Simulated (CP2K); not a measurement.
**triplet CS2 at 4 levels**

Aim: a comparison of 4 runs (UHF/3-21G, UB3LYP/6-31G*, DFTB2-UFF, PM6) of triplet CS2. 

The calculation is run with CP2K 2026.2.

6 further runs of the same task are left out: 2 that didn't finish, 4 set aside as unsound or not needed.

**1. The structure to begin with**

CS2 has 3 atoms, charge 0, and is taken as a triplet. As SMILES of the parent species, `S=C=S`. Geometry: relaxed at PBE0-D4/def2-TZVP. That shape belongs to the parent species and isn't relaxed for this state.

Bond lengths: S1–C2 1.548 Å, C2–S3 1.548 Å. Angles: S1–C2–S3 180.0°.

**2. A single-point energy at UHF/3-21G (run 1)**

File job.inp:

```
&GLOBAL
  PROJECT job
  RUN_TYPE ENERGY
  PRINT_LEVEL MEDIUM
&END GLOBAL

&FORCE_EVAL
  METHOD QUICKSTEP
  &DFT
    BASIS_SET_FILE_NAME ./3_21g.basis
    POTENTIAL_FILE_NAME POTENTIAL
    CHARGE 0
    MULTIPLICITY 3
    UKS T
    # Quickstep
    &QS
      METHOD GAPW
      EPS_DEFAULT 1.0E-10
    &END QS
    &MGRID
      CUTOFF 280
      REL_CUTOFF 50
      NGRIDS 4
    &END MGRID
    &POISSON
      PERIODIC NONE
      POISSON_SOLVER MULTIPOLE
    &END POISSON
    # SCF settings
    &SCF
      SCF_GUESS ATOMIC
      EPS_SCF 1.0E-06
      MAX_SCF 50
      &OT ON
        MINIMIZER DIIS
        PRECONDITIONER FULL_ALL
      &END OT
      &OUTER_SCF
        EPS_SCF 1.0E-06
        MAX_SCF 10
      &END OUTER_SCF
    &END SCF
    # exchange and correlation
    &XC
      &XC_FUNCTIONAL NONE
      &END XC_FUNCTIONAL
      # exact exchange
      &HF
        FRACTION 1
        &SCREENING
          EPS_SCHWARZ 1.0E-10
          SCREEN_ON_INITIAL_P F
        &END SCREENING
        &INTERACTION_POTENTIAL
          POTENTIAL_TYPE COULOMB
        &END INTERACTION_POTENTIAL
        &MEMORY
          MAX_MEMORY 1050
        &END MEMORY
      &END HF
    &END XC
    &PRINT
      &MOMENTS
        PERIODIC F
        REFERENCE COM
        MAX_MOMENT 1
      &END MOMENTS
      &MO_CUBES
        NLUMO 3
        NHOMO -1
        WRITE_CUBE F
      &END MO_CUBES
      &LOWDIN ON
      &END LOWDIN
      &HIRSHFELD OFF
      &END HIRSHFELD
    &END PRINT
  &END DFT
  # atoms, cell and kinds
  &SUBSYS
    &CELL
      ABC [angstrom] 9.7 7.3 8.5
      PERIODIC NONE
    &END CELL
    &COORD
      S      1.357000    -0.156000     0.729100
      C      0.000000     0.000000     0.000000
      S     -1.357000     0.156000    -0.729100
    &END COORD
    &TOPOLOGY
      &CENTER_COORDINATES
      &END CENTER_COORDINATES
    &END TOPOLOGY
    &KIND S
      BASIS_SET 3-21G
      POTENTIAL ALL
      LEBEDEV_GRID 194
      RADIAL_GRID 100
    &END KIND
    &KIND C
      BASIS_SET 3-21G
      POTENTIAL ALL
      LEBEDEV_GRID 194
      RADIAL_GRID 100
    &END KIND
  &END SUBSYS
&END FORCE_EVAL
```

Run with:

```bash
$ OMP_NUM_THREADS=1 cp2k.psmp job.inp > job.out
```

What it wrote:

```text
CP2K| version string:                                       CP2K version 2026.2
[...]
 GLOBAL| Method name                                                        CP2K
[...]
 GLOBAL| Run type                                                         ENERGY
[...]
 DFT| Spin unrestricted (spin-polarized) Kohn-Sham calculation               UKS
 DFT| Multiplicity                                                             3
[...]
 DFT| Charge                                                                   0
[...]
 QS| Method:                                                                GAPW
[...]
 QS| Density cutoff [a.u.]:                                                140.0
[...]
 QS| Relative density cutoff [a.u.]:                                        25.0
[...]
                             - Atoms:                                          3
[...]
                             - Spherical basis functions:                     35
[...]
 Number of electrons:                                                         20
[...]
     1 OT DIIS     0.15E+00    0.6     0.35739157      -786.2736678234 -7.86E+02
[...]
    32 OT SD       0.15E+00    0.4     0.00000099      -828.6516133191  9.44E-11
  *** SCF run converged in    32 steps ***
[...]
  Overlap energy of the core charge distribution:               0.00000548590364
  Self energy of the core charge distribution:               -372.99973087673129
  Core Hamiltonian energy:                                   -459.85574950901457
  Hartree energy:                                              64.58343561538673
  Exchange-correlation energy:                                  0.00000000000000
  Hartree-Fock Exchange energy:                               -55.19054155072658
[...]
                     Mulliken Population Analysis
 #  Atom  Element  Kind  Atomic population (alpha,beta) Net charge  Spin moment
       1     S        1         8.146879     7.342961     0.510159     0.803918
       2     C        2         3.706172     3.314199    -1.020371     0.391973
       3     S        1         8.146948     7.342840     0.510212     0.804109
 # Total charge and spin       20.000000    18.000000     0.000000     2.000000
[...]
  Dipole moment [Debye]
    X= -0.3127568E-03 Y=  0.4761137E-04 Z= -0.1697322E-03  Total=      0.0003590
[...]
 HOMO - LUMO gap [eV] :    8.565482
 ENERGY| Total FORCE_EVAL ( QS ) energy [hartree]           -828.651613319052558
[...]
```

It took 36 s on 1 thread of Intel Xeon at 2.70GHz, shared host; peak memory 0.43 GiB.

**3. A single-point energy at UB3LYP/6-31G(d) (spherical functions) (run 2)**

File qs.inp:

```
&GLOBAL
 PROJECT_NAME qs
 RUN_TYPE ENERGY
 PRINT_LEVEL MEDIUM
&END GLOBAL
&FORCE_EVAL
 METHOD QUICKSTEP
 &DFT
  BASIS_SET_FILE_NAME ./6_31gs.basis
  POTENTIAL_FILE_NAME POTENTIAL
  MULTIPLICITY 3
  UKS T
  ! Quickstep
  &QS
   METHOD GAPW
   EPS_DEFAULT 1.0E-10
  &END QS
  ! plane-wave cutoff in Ry
  &MGRID
   CUTOFF 280
   REL_CUTOFF 50
   NGRIDS 4
  &END MGRID
  ! no periodic images
  &POISSON
   PERIODIC NONE
   POISSON_SOLVER MULTIPOLE
  &END POISSON
  &SCF
   SCF_GUESS ATOMIC
   EPS_SCF 1.0E-06
   MAX_SCF 40
   &OT
    MINIMIZER DIIS
    PRECONDITIONER FULL_ALL
   &END OT
   &OUTER_SCF
    EPS_SCF 1.0E-06
    MAX_SCF 10
   &END OUTER_SCF
  &END SCF
  ! functional
  &XC
   &XC_FUNCTIONAL
    &HYB_GGA_XC_B3LYP
    &END HYB_GGA_XC_B3LYP
   &END XC_FUNCTIONAL
   &HF
    FRACTION 0.2
    &SCREENING
     EPS_SCHWARZ 1.0E-10
    &END SCREENING
    &MEMORY
     MAX_MEMORY 1050
    &END MEMORY
   &END HF
  &END XC
  &PRINT
   &MOMENTS
    PERIODIC F
    REFERENCE COM
    MAX_MOMENT 1
   &END MOMENTS
   &MO_CUBES
    NLUMO 5
    NHOMO -1
    WRITE_CUBE F
   &END MO_CUBES
   &LOWDIN ON
   &END LOWDIN
   &HIRSHFELD OFF
   &END HIRSHFELD
  &END PRINT
 &END DFT
 ! structure
 &SUBSYS
  ! box in angstrom
  &CELL
   ABC 9.7 7.3 8.5
   PERIODIC NONE
  &END CELL
  &COORD
   UNIT bohr
   S      2.5643584    -0.2947973     1.3777993
   C      0.0000000     0.0000000     0.0000000
   S     -2.5643584     0.2947973    -1.3777993
  &END COORD
  &TOPOLOGY
   &CENTER_COORDINATES
   &END CENTER_COORDINATES
  &END TOPOLOGY
  &KIND S
   BASIS_SET 6-31Gs
   POTENTIAL ALL
   LEBEDEV_GRID 194
   RADIAL_GRID 100
  &END KIND
  &KIND C
   BASIS_SET 6-31Gs
   POTENTIAL ALL
   LEBEDEV_GRID 194
   RADIAL_GRID 100
  &END KIND
 &END SUBSYS
&END FORCE_EVAL
```

Run with:

```bash
$ OMP_NUM_THREADS=1 cp2k.psmp qs.inp > qs.out
```

What it wrote:

```text
CP2K| version string:                                       CP2K version 2026.2
[...]
 GLOBAL| Method name                                                        CP2K
[...]
 GLOBAL| Run type                                                         ENERGY
[...]
 DFT| Spin unrestricted (spin-polarized) Kohn-Sham calculation               UKS
 DFT| Multiplicity                                                             3
[...]
 DFT| Charge                                                                   0
[...]
 FUNCTIONAL| HYB_GGA_XC_B3LYP:
[...]
 QS| Method:                                                                GAPW
[...]
 QS| Density cutoff [a.u.]:                                                140.0
[...]
 QS| Relative density cutoff [a.u.]:                                        25.0
[...]
                             - Atoms:                                          3
[...]
                             - Spherical basis functions:                     50
[...]
 Number of electrons:                                                         20
[...]
     1 OT DIIS     0.15E+00    7.5     0.28405487      -794.8673266484 -7.95E+02
[...]
    20 OT DIIS     0.15E+00    4.5     0.00000072      -834.3520603361 -1.09E-09
  *** SCF run converged in    20 steps ***
[...]
  Overlap energy of the core charge distribution:               0.00000548590225
  Self energy of the core charge distribution:               -372.99973087673129
  Core Hamiltonian energy:                                   -463.85659420817359
  Hartree energy:                                              59.44285845589901
  Exchange-correlation energy:                                 -6.07166657696675
  Hartree-Fock Exchange energy:                               -11.04996581749732
[...]
                     Mulliken Population Analysis
 #  Atom  Element  Kind  Atomic population (alpha,beta) Net charge  Spin moment
       1     S        1         8.316416     7.579248     0.104336     0.737169
       2     C        2         3.367172     2.841496    -0.208667     0.525676
       3     S        1         8.316412     7.579257     0.104331     0.737155
 # Total charge and spin       20.000000    18.000000     0.000000     2.000000
[...]
  Dipole moment [Debye]
    X=  0.3844129E-04 Y=  0.2695921E-05 Z=  0.1311978E-04  Total=      0.0000407
[...]
 HOMO - LUMO gap [eV] :    1.991207
 ENERGY| Total FORCE_EVAL ( QS ) energy [hartree]           -834.352060336138493
[...]
```

Run time: 4.4 min. Hardware: 1 thread of Intel Xeon at 2.70GHz, shared host; peak memory 0.53 GiB.

Run 3 isn't shown in full; the table further down has it.

**4. A single-point energy at PM6 (run 4)**

File molecule.xyz:

```xyz
3

S      1.357000    -0.156000     0.729100
C      0.000000     0.000000     0.000000
S     -1.357000     0.156000    -0.729100
```

File calc.inp:

```
&GLOBAL
   PROJECT_NAME calc
   RUN_TYPE ENERGY
   PRINT_LEVEL MEDIUM
&END GLOBAL

&FORCE_EVAL
   METHOD QS
   &DFT
      CHARGE 0
      MULTIPLICITY 3
      SPIN_POLARIZED T
      &QS
         METHOD PM6
         EPS_DEFAULT 1.0E-10
         &SE
            &COULOMB
               CUTOFF [angstrom] 50
               RC_RANGE [angstrom] 0
            &END COULOMB
            &EXCHANGE
               CUTOFF [angstrom] 50
               RC_RANGE [angstrom] 0
            &END EXCHANGE
         &END SE
      &END QS
      ! cluster boundary conditions
      &POISSON
         PERIODIC NONE
         POISSON_SOLVER ANALYTIC
      &END POISSON
      &SCF
         SCF_GUESS ATOMIC
         EPS_SCF 1.0E-07
         MAX_SCF 150
         ADDED_MOS 4
         &DIAGONALIZATION
            ALGORITHM STANDARD
         &END DIAGONALIZATION
         &MIXING
            METHOD DIRECT_P_MIXING
            ALPHA 0.4
         &END MIXING
      &END SCF
      &PRINT
         &MOMENTS
            PERIODIC F
            REFERENCE COM
            MAX_MOMENT 1
         &END MOMENTS
         &MO ON
            ENERGIES T
            OCCUPATION_NUMBERS T
            NDIGITS 6
            &EACH
               QS_SCF 0
            &END EACH
            ADD_LAST NUMERIC
         &END MO
         &HIRSHFELD OFF
         &END HIRSHFELD
      &END PRINT
   &END DFT
   ! atoms, cell and kinds
   &SUBSYS
      &CELL
         ABC [angstrom] 14.7 12.3 13.5
         PERIODIC NONE
      &END CELL
      &TOPOLOGY
         COORD_FILE_NAME molecule.xyz
         COORD_FILE_FORMAT XYZ
         &CENTER_COORDINATES
         &END CENTER_COORDINATES
      &END TOPOLOGY
   &END SUBSYS
&END FORCE_EVAL
```

Run with:

```bash
$ OMP_NUM_THREADS=1 cp2k.psmp calc.inp > calc.out
```

What it wrote:

```text
CP2K| version string:                                       CP2K version 2026.2
[...]
 GLOBAL| Method name                                                        CP2K
[...]
 GLOBAL| Run type                                                         ENERGY
[...]
                             - Atoms:                                          3
[...]
                             - Spherical basis functions:                     22
[...]
 Number of electrons:                                                          9
[...]
     1 P_Mix/Diag. 0.40E+00    0.0     0.46131513       -14.7017668459 -1.47E+01
[...]
    96 DIIS/Diag.  0.78E-07    0.0     0.00000010       -17.2224053755 -2.66E-13
  *** SCF run converged in    96 steps ***
  Core-core repulsion energy [eV]:                            503.92194785319668
  Core Hamiltonian energy [eV]:                              -715.31872367334711
  Two-electron integral energy [eV]:                         -514.49741557153266
  Electronic energy [eV]:                                    -972.56743145911344
  Total energy [eV]:                                         -468.64548360591675
  Atomic reference energy [eV]:                               471.85686277306479
  Heat of formation [kcal/mol]:                                74.05616875783747
[...]
 SE_DIPOLE| Moment [Debye]         -0.00000000       0.00000000      -0.00000000
 SE_DIPOLE| Derivative [a.u.]       0.00000000       0.00000000       0.00000000
 ENERGY| Total FORCE_EVAL ( QS ) energy [hartree]            -17.222405375498813
[...]
```

It took 1.7 s on 1 thread of Intel Xeon at 2.70GHz, shared host; peak memory 0.21 GiB.

**5. Overview of the runs**

```
run                                level  iteration cap  virtuals after ot  energy (Eh)  dipole moment (D)  HOMO energy (eV)  wall time
  1                            UHF/3-21G             50                  3  -828.651613               0.00             -7.41       36 s
  2  UB3LYP/6-31G* (spherical functions)             40                  5  -834.352060               0.00             -3.91    4.4 min
  3                            DFTB2-UFF             50                  5    -6.446282               0.00                 –      1.7 s
  4                                  PM6            150                  –   -17.222405               0.00             -8.58      1.7 s
```

**6. What came out**

| quantity | value |
| --- | --- |
| run 4: total energy | -17.22241 Eh |
| run 4: dipole moment | 0.00 D |
| run 4: HOMO energy (highest over α and β) | -8.58 eV |
| run 4: LUMO energy (lowest over α and β) | -2.79 eV |
| run 4: heat of formation | 74.1 kcal/mol |

**Reading.** Force-field and semi-empirical energies have zeros of their own, so their totals don't compare. All runs together took 5.1 min, the longest 4.4 min.
